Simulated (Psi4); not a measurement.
# CH3Al (SMILES C[Al]) at OMP2/cc-pVTZ (density fitting for correlation)

Aim: the vertical ionisation energy of CH3Al at OMP2/cc-pVTZ (density fitting for correlation), from 2 runs. 

The results are computed with Psi4 1.11.

3 further runs of the same task are left out: 3 set aside as unsound or not needed.

### Step 1. The system as given

CH3Al has 5 atoms, charge 0, and is taken as a singlet. As SMILES, `C[Al]`. The shape is that of a PBE0-D4/def2-TZVP optimisation.

Bond lengths: C1–Al2 1.988 Å, C1–H3 1.098 Å, C1–H4 1.098 Å, C1–H5 1.098 Å. Angles: Al2–C1–H3 111.8°, Al2–C1–H4 111.8°, Al2–C1–H5 111.8°, H3–C1–H4 107.1°, H3–C1–H5 107.1°, H4–C1–H5 107.1°.

### Step 2. A single-point energy at OMP2/cc-pVTZ (density fitting for correlation)

Contents of ch3al.xyz:

```xyz
5
CH3Al
C     -0.131220    -0.057510     0.054000
Al     1.572690     0.689240    -0.647230
H     -0.230740    -1.127460    -0.171770
H     -0.205100     0.049890     1.144270
H     -1.005630     0.445840    -0.379270
```

Contents of job.py:

```python
import psi4

psi4.set_memory(2200000000)
psi4.set_num_threads(1)
psi4.core.set_output_file('output.dat', False)

with open('ch3al.xyz') as f:
    atoms = ''.join(f.readlines()[2:])
geom = psi4.geometry('0 1\n' + atoms + 'symmetry c1\nno_reorient\nno_com')

options = {'basis': 'cc-pVTZ', 'reference': 'rhf', 'puream': True, 'e_convergence': 1e-09, 'd_convergence': 1e-08, 'scf_type': 'pk', 'num_frozen_docc': 6}
psi4.set_options(options)

result, w = psi4.energy('omp2', molecule=geom, return_wfn=True)
print(f'total energy {result:.8f} hartree = {result * 27.211386:.5f} eV')
```

Launch:

```bash
$ python job.py
```

output.dat:

```text
=> Loading Basis Set <=

    Name: CC-PVTZ
    Role: ORBITAL
    Keyword: BASIS

         ---------------------------------------------------------
                                   SCF
                              RHF Reference
                        1 Threads,   2098 MiB Core
         ---------------------------------------------------------

  ==> Geometry <==

    Molecular point group: c1
    Full point group: C1

    Geometry (in Angstrom), charge = 0, multiplicity = 1:

       Center              X                  Y                   Z               Mass
    ------------   -----------------  -----------------  -----------------  -----------------
         C           -0.131220000000    -0.057510000000     0.054000000000    12.000000000000
         AL           1.572690000000     0.689240000000    -0.647230000000    26.981538530000
         H           -0.230740000000    -1.127460000000    -0.171770000000     1.007825032230
         H           -0.205100000000     0.049890000000     1.144270000000     1.007825032230
         H           -1.005630000000     0.445840000000    -0.379270000000     1.007825032230

  Running in c1 symmetry.

  Rotational constants: A =      5.36322  B =      0.17999  C =      0.17999 [cm^-1]
  Rotational constants: A = 160785.41816  B =   5395.97686  C =   5395.97595 [MHz]
  Nuclear repulsion =   38.261471693784713

  Charge       = 0
  Multiplicity = 1
  Electrons    = 22
  Nalpha       = 11
  Nbeta        = 11

  ==> Algorithm <==

  SCF Algorithm Type is PK.
  DIIS enabled.
  MOM disabled.
  Fractional occupation disabled.
  Guess Type is SAD.
  Energy threshold   = 1.00e-09
  Density threshold  = 1.00e-08
  Integral threshold = 1.00e-12

  ==> Primary Basis <==

  Basis Set: CC-PVTZ
    Blend: CC-PVTZ
    Number of shells: 40
    Number of basis functions: 106
    Number of Cartesian functions: 119
    Spherical Harmonics?: true
    Max angular momentum: 3

  ==> Integral Setup <==

  Using in-core PK algorithm.
   Calculation information:
      Number of atoms:                   5
      Number of AO shells:              40
      Number of primitives:            110
      Number of atomic orbitals:       119
      Number of basis functions:       106

      Integral cutoff                 1.00e-12
      Number of threads:                 1

  Performing in-core PK
  Using 32165912 doubles for integral storage.
  We computed 336610 shell quartets total.
  Whereas there are 336610 unique shell quartets.

  ==> DiskJK: Disk-Based J/K Matrices <==

    J tasked:                  Yes
    K tasked:                  Yes
    wK tasked:                  No
    Memory [MiB]:             1573
    Schwarz Cutoff:          1E-12

  Minimum eigenvalue in the overlap matrix is 1.8720244365E-03.
  Reciprocal condition number of the overlap matrix is 2.7433845833E-04.
    Using symmetric orthogonalization.

  ==> Pre-Iterations <==

  SCF Guess: Superposition of Atomic Densities via on-the-fly atomic UHF (no occupation information).

   -------------------------
    Irrep   Nso     Nmo
   -------------------------
     A        106     106
   -------------------------
    Total     106     106
   -------------------------

  ==> Iterations <==

                        Total Energy        Delta E     RMS |[F,P]|

   @RHF iter SAD:  -280.75417728986275   -2.80754e+02   0.00000e+00
   @RHF iter   1:  -281.42523386522885   -6.71057e-01   4.01607e-03 DIIS/ADIIS
   @RHF iter   2:  -281.50244875899386   -7.72149e-02   1.93695e-03 DIIS/ADIIS
   @RHF iter   3:  -281.52434876690950   -2.19000e-02   2.47290e-04 DIIS/ADIIS
   @RHF iter   4:  -281.52530190761354   -9.53141e-04   5.61351e-05 DIIS
   @RHF iter   5:  -281.52534981632579   -4.79087e-05   1.31292e-05 DIIS
   @RHF iter   6:  -281.52535301271467   -3.19639e-06   2.31664e-06 DIIS
   @RHF iter   7:  -281.52535312552885   -1.12814e-07   4.33518e-07 DIIS
   @RHF iter   8:  -281.52535312913585   -3.60700e-09   1.07646e-07 DIIS
   @RHF iter   9:  -281.52535312935527   -2.19416e-10   2.33255e-08 DIIS
   @RHF iter  10:  -281.52535312936624   -1.09708e-11   3.69745e-09 DIIS
  Energy and wave function converged.

  ==> Post-Iterations <==

    Orbital Energies [Eh]
    ---------------------

    Doubly Occupied:

       1A    -58.473740     2A    -11.181812     3A     -4.885795
       4A     -3.195362     5A     -3.195362     6A     -3.194297
       7A     -0.912603     8A     -0.532930     9A     -0.532928
      10A     -0.471641    11A     -0.278573

    Virtual:

      12A      0.044922    13A      0.044922    14A      0.115611
      15A      0.203654    16A      0.209524    17A      0.209524
      18A      0.259187    19A      0.278005    20A      0.278006
      21A      0.314155    22A      0.314155    23A      0.331617
      24A      0.342696    25A      0.342697    26A      0.459121
      27A      0.465219    28A      0.465222    29A      0.599954
      30A      0.640625    31A      0.640626    32A      0.660385
      33A      0.788726    34A      0.788727    35A      0.832230
      36A      0.892274    37A      0.892274    38A      0.898817
      39A      0.911794    40A      0.912799    41A      0.912799
      42A      0.969145    43A      0.969145    44A      1.011585
      45A      1.091323    46A      1.205783    47A      1.205785
      48A      1.235025    49A      1.240162    50A      1.240163
      51A      1.326645    52A      1.398889    53A      1.398892
      54A      1.409925    55A      1.557837    56A      1.557838
      57A      1.640594    58A      1.640595    59A      1.845303
      60A      1.847218    61A      2.380729    62A      2.380731
      63A      2.542285    64A      2.542289    65A      2.570100
      66A      2.737365    67A      3.054963    68A      3.067821
      69A      3.067823    70A      3.134240    71A      3.226700
      72A      3.226702    73A      3.350234    74A      3.350238
      75A      3.422930    76A      3.422932    77A      3.495197
      78A      3.643738    79A      3.678292    80A      3.733090
      81A      3.733093    82A      3.822734    83A      3.822740
      84A      3.839455    85A      4.063385    86A      4.063388
      87A      4.188098    88A      4.279323    89A      4.279325
      90A      4.400308    91A      4.400312    92A      4.421959
      93A      4.557171    94A      4.844756    95A      5.008037
      96A      5.008041    97A      5.255070    98A      5.356207
      99A      5.412503   100A      5.412510   101A      5.520159
     102A      5.618782   103A      5.618791   104A      6.249262
     105A      6.249267   106A     12.853418

    Final Occupation by Irrep:
              A
    DOCC [    11 ]
    NA   [    11 ]
    NB   [    11 ]

  @RHF Final Energy:  -281.52535312936624

   => Energetics <=

    Nuclear Repulsion Energy =             38.2614716937847135
    One-Electron Energy =                -465.8635642905666145
    Two-Electron Energy =                 146.0767394674157060
    Total Energy =                       -281.5253531293661808

Computation Completed

Properties will be evaluated at   0.000000,   0.000000,   0.000000 [a0]

Properties computed using the SCF density matrix

 Multipole Moments:

 ------------------------------------------------------------------------------------
     Multipole            Electronic (a.u.)      Nuclear  (a.u.)        Total (a.u.)
 ------------------------------------------------------------------------------------

 L = 1.  Multiply by 2.5417464519 to convert [e a0] to [Debye]
 Dipole X            :        -34.7214198           34.4235913           -0.2978285
 Dipole Y            :        -15.2168364           15.0863073           -0.1305291
 Dipole Z            :         14.2893909          -14.1668232            0.1225676
 Magnitude           :                                                    0.3475090

 ------------------------------------------------------------------------------------

	total time  =          5 seconds =       0.08 minutes
  Constructing Basis Sets for DFOCC...

   => Loading Basis Set <=

    Name: (CC-PVTZ AUX)
    Role: JKFIT
    Keyword: DF_BASIS_SCF

   => Loading Basis Set <=

    Name: (CC-PVTZ AUX)
    Role: RIFIT
    Keyword: DF_BASIS_CC

  Module DFOCC Options:
  ----------------------------------------------------------------------------
  ACTIVE                        => (empty)
  BASIS_RELATIVISTIC            => (empty)
  BENCH                         => (empty)
  CC_DIIS_MAX_VECS              => (empty)
  CC_DIIS_MIN_VECS              => (empty)
  CC_LAMBDA                     => (empty)
  CC_MAXITER                    => (empty)
  CC_TYPE                       => (empty)
  CHOLESKY                      => FALSE           !
  CHOLESKY_TOLERANCE            => (empty)
  CI_TYPE                       => (empty)
  COMPUT_S2                     => (empty)
  CUBEPROP_BASIS_FUNCTIONS      => (empty)
  CUBEPROP_FILEPATH             => (empty)
  CUBEPROP_ISOCONTOUR_THRESHOLD => (empty)
  CUBEPROP_ORBITALS             => (empty)
  CUBEPROP_TASKS                => (empty)
  CUBIC_BASIS_TOLERANCE         => (empty)
  CUBIC_BLOCK_MAX_POINTS        => (empty)
  CUBIC_GRID_OVERAGE            => (empty)
  CUBIC_GRID_SPACING            => (empty)
  CUTOFF                        => (empty)
  DDX                           => (empty)
  DEBUG                         => (empty)
  DERTYPE                       => (empty)
  DF_BASIS_CC                   => (empty)
  DIE_IF_NOT_CONVERGED          => (empty)
  DKH_ORDER                     => (empty)
  DOCC                          => (empty)
  DO_DIIS                       => (empty)
  DO_LEVEL_SHIFT                => (empty)
  DO_SCS                        => FALSE           !
  DO_SOS                        => FALSE           !
  E3_SCALE                      => (empty)
  EKT_IP                        => (empty)
  EXTERNAL_POTENTIAL_SYMMETRY   => (empty)
  E_CONVERGENCE                 => 1e-09           !
  FREEZE_CORE                   => (empty)
  FREEZE_CORE_POLICY            => (empty)
  FROZEN_DOCC                   => (empty)
  FROZEN_UOCC                   => (empty)
  HESS_TYPE                     => (empty)
  INTEGRAL_CUTOFF               => (empty)
  INTEGRAL_PACKAGE              => (empty)
  LEVEL_SHIFT                   => (empty)
  LINEQ_SOLVER                  => (empty)
  LITERAL_CFOUR                 => (empty)
  LS_THC_BASIS_TOLERANCE        => (empty)
  LS_THC_DF                     => (empty)
  LS_THC_PRUNING_SCHEME         => (empty)
  LS_THC_RADIAL_POINTS          => (empty)
  LS_THC_SPHERICAL_POINTS       => (empty)
  LS_THC_S_EPSILON              => (empty)
  LS_THC_WEIGHTS_TOLERANCE      => (empty)
  MAT_NUM_COLUMN_PRINT          => (empty)
  MAX_MOGRAD_CONVERGENCE        => (empty)
  MAX_RADIAL_MOMENT             => (empty)
  MBIS_D_CONVERGENCE            => (empty)
  MBIS_MAXITER                  => (empty)
  MBIS_PRUNING_SCHEME           => (empty)
  MBIS_RADIAL_POINTS            => (empty)
  MBIS_SPHERICAL_POINTS         => (empty)
  MOLDEN_WITH_VIRTUAL           => (empty)
  MOLDEN_WRITE                  => (empty)
  MO_DIIS_NUM_VECS              => (empty)
  MO_MAXITER                    => (empty)
  MO_STEP_MAX                   => (empty)
  MP2_AMP_TYPE                  => (empty)
  MP2_OS_SCALE                  => (empty)
  MP2_SOS_SCALE                 => (empty)
  MP2_SOS_SCALE2                => (empty)
  MP2_SS_SCALE                  => (empty)
  MP2_TYPE                      => (empty)
  MP_TYPE                       => (empty)
  NAT_ORBS                      => FALSE           !
  NUM_FROZEN_DOCC               => 6               !
  NUM_FROZEN_UOCC               => (empty)
  NUM_GPUS                      => (empty)
  OCC_ORBS_PRINT                => (empty)
  OEPROP                        => (empty)
  OO_SCALE                      => (empty)
  OPT_METHOD                    => (empty)
  ORBITAL_OPTIMIZER_PACKAGE     => (empty)
  ORB_OPT                       => TRUE            !
  ORB_RESP_SOLVER               => (empty)
  ORTH_TYPE                     => (empty)
  PARENT_SYMMETRY               => (empty)
  PCG_BETA_TYPE                 => (empty)
  PCG_CONVERGENCE               => (empty)
  PCG_MAXITER                   => (empty)
  PCM                           => (empty)
  PE                            => (empty)
  PPL_TYPE                      => (empty)
  PRINT                         => (empty)
  PRINT_NOONS                   => (empty)
  PROPERTIES                    => (empty)
  PROPERTIES_ORIGIN             => (empty)
  PUREAM                        => TRUE            !
  QCHF                          => (empty)
  QC_MODULE                     => (empty)
  RAS1                          => (empty)
  RAS2                          => (empty)
  RAS3                          => (empty)
  RAS4                          => (empty)
  READ_SCF_3INDEX               => (empty)
  REGULARIZATION                => (empty)
  REG_PARAM                     => (empty)
  RELATIVISTIC                  => (empty)
  REMP_A                        => (empty)
  RESTRICTED_DOCC               => (empty)
  RESTRICTED_UOCC               => (empty)
  RMS_MOGRAD_CONVERGENCE        => (empty)
  R_CONVERGENCE                 => (empty)
  SCF_TYPE                      => PK              !
  SCREENING                     => (empty)
  SCS_TYPE                      => (empty)
  SOCC                          => (empty)
  SOS_TYPE                      => (empty)
  TRIPLES_IABC_TYPE             => (empty)
  WFN                           => (empty)
  WFN_TYPE                      => DF-OMP2         !
  WRITER_FILE_LABEL             => (empty)
  ZORA_BASIS_TOLERANCE          => (empty)
  ZORA_NR_DEBUG                 => (empty)
  ZORA_PRUNING_SCHEME           => (empty)
  ZORA_RADIAL_POINTS            => (empty)
  ZORA_SPHERICAL_POINTS         => (empty)

	Warning: cc_lambda option is changed to TRUE
	For this residual convergence, default PCG convergence is:     1.00e-07
	For this energy convergence, default RMS orbital gradient is:     3.16e-07
	For this energy convergence, default MAX orbital gradient is:     2.00e-06

 ==============================================================================
 ==============================================================================
 ==============================================================================

                      DF-OMP2 (DF-OO-MP2)

 ==============================================================================
 ==============================================================================
 ==============================================================================

	MO Hessian type is changed to 'HF'
	MO spaces...

	 FC   OCC   VIR   FV
	----------------------
	  6    5    95    0
	Number of basis functions in the DF-HF basis: 290
	Number of basis functions in the DF-CC basis: 293

	Minimum required memory for amplitudes:      5.16 MB

	Computing DF-MP2 energy using SCF MOs (Canonical DF-MP2)...
	=======================================================================
	Nuclear Repulsion Energy (a.u.)    :    38.26147169378471
	DF-HF Energy (a.u.)                :  -281.52535312936624
	REF Energy (a.u.)                  :  -281.52535312936624
	DF-MP2 Correlation Energy (a.u.)   :    -0.24017533933717
	DF-MP2 Total Energy (a.u.)         :  -281.76552846870339
	=======================================================================

	Number of independent-pairs: 1075

 ==============================================================================
 ================ Performing DF-OMP2 iterations... ============================
 ==============================================================================
	            Minimizing DF-MP2-L Functional
	            ------------------------------
 Iter       E_total           DE           RMS MO Grad      MAX MO Grad      RMS T2
 ----    ---------------    ----------     -----------      -----------     ----------
	successfully fired up coupled DIIS...
   1     -281.7675204507     -1.97e-03       1.48e-04         1.57e-03        1.70e-05
   2     -281.7675435612     -2.31e-05       5.16e-05         1.23e-03        1.73e-06
   3     -281.7675485061     -4.94e-06       3.54e-05         9.09e-04        1.26e-07
   4     -281.7675520813     -3.58e-06       1.97e-05         4.50e-04        7.93e-08
   5     -281.7675534642     -1.38e-06       9.61e-06         2.03e-04        4.56e-08
   6     -281.7675536704     -2.06e-07       7.92e-06         1.76e-04        8.52e-09
   7     -281.7675538846     -2.14e-07       5.82e-06         1.40e-04        1.50e-08
   8     -281.7675540693     -1.85e-07       3.32e-06         7.75e-05        6.81e-09
   9     -281.7675541097     -4.04e-08       2.27e-06         5.29e-05        6.27e-09
  10     -281.7675541367     -2.71e-08       9.97e-07         2.47e-05        3.14e-09
  11     -281.7675541395     -2.77e-09       7.59e-07         1.70e-05        1.03e-09
  12     -281.7675541409     -1.37e-09       6.10e-07         1.37e-05        9.73e-10
  13     -281.7675541428     -1.88e-09       3.42e-07         7.44e-06        7.89e-10
  14     -281.7675541432     -3.99e-10       2.44e-07         5.27e-06        4.85e-10
  15     -281.7675541433     -1.86e-10       1.80e-07         4.04e-06        3.60e-10
  16     -281.7675541434     -8.58e-11       1.42e-07         3.31e-06        1.88e-10
  17     -281.7675541435     -8.25e-11       9.15e-08         2.27e-06        2.37e-10
  18     -281.7675541435     -3.56e-11       5.76e-08         1.43e-06        1.41e-10
  19     -281.7675541436     -1.03e-11       4.14e-08         1.07e-06        8.48e-11
  20     -281.7675541436     -6.08e-12       2.80e-08         7.26e-07        5.07e-11
  21     -281.7675541436     -2.10e-12       2.18e-08         5.38e-07        3.08e-11

 ==============================================================================
 ======================== DF-OMP2 ITERATIONS ARE CONVERGED ====================
 ==============================================================================

	Computing MP2 energy using optimized MOs...
	=======================================================================
	Nuclear Repulsion Energy (a.u.)    :    38.26147169378471
	DF-HF Energy (a.u.)                :  -281.52535312936624
	REF Energy (a.u.)                  :  -281.52329630413266
	DF-MP2 Correlation Energy (a.u.)   :    -0.24220101419763
	DF-MP2 Total Energy (a.u.)         :  -281.76755414356387
	=======================================================================

	=======================================================================
	================ DF-OMP2 FINAL RESULTS ================================
	=======================================================================
	Nuclear Repulsion Energy (a.u.)    :    38.26147169378471
	DF-HF Energy (a.u.)                :  -281.52535312936624
	REF Energy (a.u.)                  :  -281.52329630413266
	DF-OMP2 Correlation Energy (a.u.)  :    -0.24220101419814
	Edfomp2 - Eref (a.u.)              :    -0.24425783943173
	DF-OMP2 Total Energy (a.u.)        :  -281.76755414356438
	=======================================================================

	total time  =         15 seconds =       0.25 minutes
```

On the terminal:

```text
total energy -281.76755414 hartree = -7667.28568 eV
```

It took 22 s on 1 thread of AMD EPYC 7R43 (Zen 3), shared host; peak memory 0.62 GiB.

(Part 1 of 2 ends here.)
